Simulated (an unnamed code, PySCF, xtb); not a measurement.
Pair of molecules: HF (SMILES F) (first 2 atoms) with CH4 (SMILES C); geometry from B3LYP-D3(BJ)/def2-TZVP, rigid monomers moved along the line of their centres of mass till H2···C3 is 4.13 Å.
(charge 0, multiplicity 1):
| atom | x (Å) | y (Å) | z (Å) |
|---|---|---|---|
| F | -0.3093 | -0.0240 | -0.3173 |
| H | -0.2490 | -0.0113 | 0.6076 |
| C | 0.1119 | -0.0373 | 4.7191 |
| H | -0.0914 | 0.9791 | 4.3793 |
| H | 0.1893 | -0.0306 | 5.8047 |
| H | -0.7030 | -0.7030 | 4.4322 |
| H | 1.0548 | -0.3935 | 4.3031 |

Interaction energies are E(AB) − E(A) − E(B) at the monomers' geometry in the complex; basis-set methods are counterpoise corrected.

Rows in 6-31G* carry no dispersion term and start afresh at each structure (6-31G* with six Cartesian d functions). MP2/6-31G* freezes PySCF's default core.

The values were computed with the unnamed code (Gaussian basis) for Hartree–Fock, density functionals and correlated methods; PySCF for 6-31G* rows; xtb for the GFN methods. Values without a source in brackets are computed.

**Question.** What interaction energy does GFN1-xTB give?

**Answer.** -4 meV

The unnamed code is an electronic-structure program.
